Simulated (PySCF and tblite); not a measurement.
The numbers below are computed, except where a source is named.
C₄H₈, numbered as in [CH2:1]=[CH:2][CH2:3][CH3:4].

The ensemble was built from 90 distance-geometry starts (ETKDG and KDG, MMFF94s, GFN2-xTB) and rests on PBE0-D3(BJ)/def2-SVP geometries. Free energies are PBE0-D3(BJ)/def2-TZVP single points with GFN2-xTB rigid-rotor and vibrational terms (modes under about 100 cm⁻¹ blended into free rotors). Symmetry numbers and mirror images are counted. Conformers within 4 kcal/mol (GFN2-xTB free energy) were kept, 5 at most. Of two unlike H on one atom, a is the less shielded (PBE0/pcSseg-1). (PySCF 2.14, tblite 0.8.)

An NOE distance is ⟨r⁻⁶⟩^(−1/6) over all pairs of like atoms and, for the average, over conformers.

Torsions listed: C1–C2–C3–C4. Of a mirror pair one member is shown.

```
conformer  shape  weight %
        1  -120°      70.2
        2     0°      29.8
```

**Question.** Which H–H contacts under 3.5 Å would NOEs report (pairs on one atom left out) at 298.15 K?

**Answer.** 
```
      pair  in 1 (Å)  in 2 (Å)  average (Å)
H1b ··· H2      2.44      2.42         2.43
 H3 ··· H4      2.63      2.63         2.63
 H2 ··· H3      2.74      2.50         2.65
H1a ··· H3      2.70      3.60         2.83
H1a ··· H2      3.08      3.08         3.08
H1a ··· H4      4.22      2.61         3.12
 H2 ··· H4      3.02      3.99         3.16
```

Longer pairs under the limit may be missing.

Timing: the calculation behind this (12 atoms in its input) needed 21 s of wall time on one thread of Arm Neoverse V1. The host was shared with other jobs, which can slow a run.
